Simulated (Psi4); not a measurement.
# C4H8O (butyraldehyde) at HF/3-21G

What is the energy change on altering one bond length of C4H8O (butyraldehyde) at HF/3-21G? 

The calculation is run with Psi4 1.11.

## 1. The molecule

C4H8O: 13 atoms, total charge 0, spin state singlet. As SMILES, `CCCC=O`. The coordinates come from a PBE0-D4/def2-TZVP relaxation. This is one conformer, not always the lowest.

Bond lengths: C1–C2 1.520 Å, C2–C3 1.518 Å, C3–C4 1.499 Å, C4–O5 1.201 Å, C1–H6 1.092 Å, C1–H7 1.094 Å, C1–H8 1.091 Å, C2–H9 1.094 Å, C2–H10 1.094 Å, C3–H11 1.099 Å, C3–H12 1.099 Å, C4–H13 1.113 Å. Some angles: C1–C2–C3 113.0°, C2–C3–C4 115.1°, C3–C4–O5 125.2°, C1–C2–H9 109.7°, C1–C2–H10 109.6°, C3–C2–H9 108.7°, C3–C2–H10 108.7°, C2–C1–H6 111.1°, C2–C1–H7 111.1°, C2–C1–H8 111.1°.

## 2. The energy at HF/3-21G

Input file c4h8o.dat:

```
memory 1.6 GB

molecule mol {
  0 1
  C     -1.358800     0.247600     0.768800
  C      0.157400     0.343500     0.817500
  C      0.841700    -0.545800    -0.204400
  C      0.730100    -0.083300    -1.626300
  O      0.239700     0.954200    -1.979300
  H     -1.817000     0.888100     1.525300
  H     -1.694400    -0.776900     0.955600
  H     -1.740200     0.557700    -0.205500
  H      0.513100     0.070500     1.815300
  H      0.465500     1.378500     0.645000
  H      0.464500    -1.576800    -0.164500
  H      1.919000    -0.637400    -0.005700
  H      1.164600    -0.781200    -2.376600
  symmetry c1
  no_reorient
  no_com
}

set {
  basis         3-21G
  puream        true
  e_convergence 1e-09
  d_convergence 1e-08
  scf_type      pk
}

result, w = energy('hf', return_wfn=True)
```

Command:

```sh
$ psi4 -i c4h8o.dat -o c4h8o.out -n 1
```

c4h8o.out:

```text
[...]
  Running in c1 symmetry.
[...]
  Nuclear repulsion =  176.442068377015090
[...]
  Multiplicity = 1
[...]
  Nalpha       = 20
  Nbeta        = 20
[...]
    Number of basis functions: 61
[...]
   @RHF iter   1:  -229.57467517465713   -8.50107e-01   7.66794e-03 DIIS/ADIIS
[...]
   @RHF iter  13:  -229.69563767594133   -4.26326e-12   7.88001e-09 DIIS
[...]
    Orbital Energies [Eh]
    ---------------------
    Doubly Occupied:
       1A    -20.465227     2A    -11.278288     3A    -11.182973
       4A    -11.169830     5A    -11.153636     6A     -1.413744
       7A     -1.085182     8A     -0.976393     9A     -0.850015
      10A     -0.760013    11A     -0.689760    12A     -0.637822
      13A     -0.620443    14A     -0.583944    15A     -0.562858
      16A     -0.516225    17A     -0.492965    18A     -0.477504
      19A     -0.474101    20A     -0.407091
[...]
  @RHF Final Energy:  -229.69563767594133
   => Energetics <=
    Nuclear Repulsion Energy =            176.4420683770150902
    One-Electron Energy =                -660.6793850026668906
    Two-Electron Energy =                 254.5416789497105015
    Total Energy =                       -229.6956376759413274
[...]
 Multipole Moments:
 ------------------------------------------------------------------------------------
     Multipole            Electronic (a.u.)      Nuclear  (a.u.)        Total (a.u.)
 ------------------------------------------------------------------------------------
 L = 1.  Multiply by 2.5417464519 to convert [e a0] to [Debye]
 Dipole X            :         -6.0294657            6.4536037            0.4241380
 Dipole Y            :        -13.2155821           12.3363211           -0.8792610
 Dipole Z            :         29.0478054          -28.5573522            0.4904532
 Magnitude           :                                                    1.0924913
[...]
```

Wall time 2 s (1 thread of Intel Xeon 6975P-C (Granite Rapids), shared host); peak memory 0.2 GiB.

## 3. The distorted shape: energy and forces at HF/3-21G

Input file input.inp:

```
memory 1.6 GB

molecule {
  0 1
  C     -1.99751988     2.02652907     1.39250139
  C      0.86768287     2.20775380     1.48453105
  C      2.16082246     0.52722036    -0.44658008
  C      1.94992902     1.40121869    -3.13358165
  O      1.02320733     3.36180955    -3.80065498
  H     -2.86339239     3.23689865     2.82207920
  H     -2.63171197     0.09050465     1.74550223
  H     -2.71826143     2.61253314    -0.44865878
  H      1.53985845     1.69185857     3.37009978
  H      1.44990749     4.16362034     1.15855329
  H      0.87777778    -2.97972015    -0.31085995
  H      4.19662441     0.35412145    -0.07109150
  H      2.77101502     0.08237883    -4.55144317
  units au
  symmetry c1
  no_reorient
  no_com
}

set basis 3-21G
set puream true
set e_convergence 1e-09
set d_convergence 1e-08
set scf_type pk

e_tot, wfn = gradient("hf", return_wfn=True)
oeprop(wfn, "MULLIKEN_CHARGES", "QUADRUPOLE", "LOWDIN_CHARGES", title="HF")
```

Command:

```sh
$ psi4 -i input.inp -o input.out -n 1
```

input.out, shortened:

```text
[...]
  Running in c1 symmetry.
[...]
  Nuclear repulsion =  173.753094393397163
[...]
  Multiplicity = 1
[...]
  Nalpha       = 20
  Nbeta        = 20
[...]
    Number of basis functions: 61
[...]
   @RHF iter   1:  -229.40141463445821   -1.04669e+00   7.86018e-03 DIIS/ADIIS
[...]
   @RHF iter  14:  -229.55317241484696   -5.85487e-12   8.90518e-09 DIIS
[...]
  @RHF Final Energy:  -229.55317241484696
   => Energetics <=
    Nuclear Repulsion Energy =            173.7530943933971628
    One-Electron Energy =                -654.9515551330354128
    Two-Electron Energy =                 251.6452883247912666
    Total Energy =                       -229.5531724148469550
[...]
  -Total Gradient:
     Atom            X                  Y                   Z
    ------   -----------------  -----------------  -----------------
       1        0.019946161821     0.000649673217     0.000200930843
       2       -0.005831670036     0.007576268819    -0.011100329818
       3        0.003780062561     0.049690256715    -0.001739377826
       4       -0.004841717610     0.036415713188     0.015670690108
       5        0.008524581317    -0.014834795898    -0.001130819642
       6       -0.003066131792     0.002101962594     0.003685250100
       7       -0.004580048105    -0.005991643303     0.001475240574
       8       -0.003646846656     0.001368060213    -0.004934149298
       9        0.002944738420    -0.001551681959     0.006465579998
      10        0.000040849984     0.005715164637     0.003200869857
      11       -0.031049390926    -0.084385478506     0.005026253386
      12        0.013255684551     0.013295889390    -0.002597506773
[...]
  Mulliken Charges: (a.u.)
   Center  Symbol    Alpha    Beta     Spin     Total
       1     C     3.28755  3.28755  0.00000 -0.57509
       2     C     3.23041  3.23041  0.00000 -0.46082
       3     C     3.14843  3.14843  0.00000 -0.29687
       4     C     2.82757  2.82757  0.00000  0.34486
       5     O     4.26027  4.26027  0.00000 -0.52053
       6     H     0.39938  0.39938  0.00000  0.20125
       7     H     0.39709  0.39709  0.00000  0.20581
       8     H     0.38806  0.38806  0.00000  0.22388
       9     H     0.38632  0.38632  0.00000  0.22737
      10     H     0.37672  0.37672  0.00000  0.24656
      11     H     0.52092  0.52092  0.00000 -0.04185
[...]
```

Wall time 2.3 s (1 thread of Intel Xeon 6975P-C (Granite Rapids), shared host); peak memory 0.2 GiB.

## 4. What came out

At HF/3-21G:

| quantity | value |
| --- | --- |
| first shape: total energy | -229.69564 Eh |
| first shape: dipole moment | 2.78 D |
| first shape: HOMO energy | -11.08 eV |
| first shape: LUMO energy | 4.51 eV |
| first shape: HOMO–LUMO gap | 15.59 eV |
| distorted shape: total energy | -229.55317 Eh |
| distorted shape: dipole moment | 2.15 D |
| distorted shape: HOMO energy | -10.23 eV |
| distorted shape: LUMO energy | 1.68 eV |
| distorted shape: HOMO–LUMO gap | 11.91 eV |
| distorted shape: largest force on an atom | 4.631 eV/Å |
| energy change with the C3–H11 bond stretched from 1.099 to 1.977 Å | 3.877 eV |

**Reading.** With the C3–H11 bond stretched from 1.099 to 1.977 Å the energy rises by 3.88 eV (374 kJ/mol). The first shape isn't relaxed at this level, so the change isn't measured from a minimum. A restricted reference can't describe the breaking bond well at this length. Mulliken charges (distorted shape) run from -0.58 on C1 to +0.34 on C4.
